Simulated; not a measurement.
`CCC(Cl)Cl` + H₂ → `CCCCl` + HCl at 600 K and 1 bar (hydrogenolysis of a C–Cl bond).

Computed with an electronic-structure code on PBE0-D4/def2-TZVP structures; ΔE is electronic, products minus reactants. CCSD(T)/CBS is the MP2 limit (def2-TZVPP, def2-QZVPP) plus CCSD(T) − MP2 in def2-TZVPP, frozen cores. This one scheme is used for every species. One conformer a species, not always the lowest.

```json
{"species": "`CCC(Cl)Cl`", "CCSD(T)/CBS energy (Eh)": "-1037.33197", "H − E (kJ/mol)": "282.4", "S (J/(mol·K))": "417.3"}
{"species": "H₂", "CCSD(T)/CBS energy (Eh)": "-1.17544", "H − E (kJ/mol)": "43.9", "S (J/(mol·K))": "150.8"}
{"species": "`CCCCl`", "CCSD(T)/CBS energy (Eh)": "-578.15785", "H − E (kJ/mol)": "299.8", "S (J/(mol·K))": "379.9"}
{"species": "HCl", "CCSD(T)/CBS energy (Eh)": "-460.38127", "H − E (kJ/mol)": "35.4", "S (J/(mol·K))": "207.2"}
```

H − E and S are ideal-gas, rigid-rotor, harmonic terms from PBE0-D4/def2-TZVP, for one conformer and one mirror image of each species. For small species the MP2-based limit differs from directly extrapolated CCSD(T) by up to some mEh (0.8 for H₂); such offsets cancel only in part. 1 Eh = 2625.50 kJ/mol, R = 8.31446 J/(mol·K).

Problem. By hand: ΔE, ΔH, ΔS and ΔG.

Solution. ΔE = (-578.15785) + (-460.38127) − (-1037.33197) − (-1.17544) = -0.03171 Eh = -83.3 kJ/mol. Δ(H − E) = 299.8 + 35.4 − 282.4 − 43.9 = 8.9, so ΔH = -74.4 kJ/mol. ΔS = 379.9 + 207.2 − 417.3 − 150.8 = 19.0 J/(mol·K). ΔG = -74.4 − 600 × (19.0)/1000 = -85.8 kJ/mol.

Problem. By hand: the equilibrium constant, and the temperature at which ΔG would vanish if ΔH and ΔS stayed fixed.

Solution. log₁₀ K = −ΔG/(RT ln 10) = 7.5. ΔH and −TΔS have one sign here, so there is no such temperature.

ΔH outweighs TΔS. A doubt of 5 kJ/mol in ΔE shifts log₁₀ K by 0.4 here. Other conformers and mirror images would add mixing entropy, several J/(mol·K) or more a flexible species. These are equilibria of isolated gas molecules and say nothing of rates. Largest T1 diagnostic: 0.009 (customary marks: 0.02 for closed shells, 0.045 for open ones).

Wall times of runs on species here (2 to 11 atoms): CCSD(T)/def2-QZVPP single point (2 runs), 0.15 to 0.95 s each on 2 threads; PBE0-D4/def2-TZVPP single point (4 runs), 0.05 to 4.2 s each on 2 to 4 threads; PBE0-D4/def2-TZVP relaxation (4 runs), 0.15 to 25 s each on 2 to 4 threads; MP2/def2-QZVPP single point (2 runs), 24 to 34 s each on 2 to 4 threads; CCSD(T)/def2-TZVPP single point (4 runs), 0.1 s to 7.6 min each on 2 to 4 threads; PBE0-D4/def2-TZVP vibrational analysis (4 runs), 0.15 s to 3.3 min each on 2 to 4 threads. The processor was Arm Neoverse V1 (where recorded). Some hosts were shared, and the program was a development build.
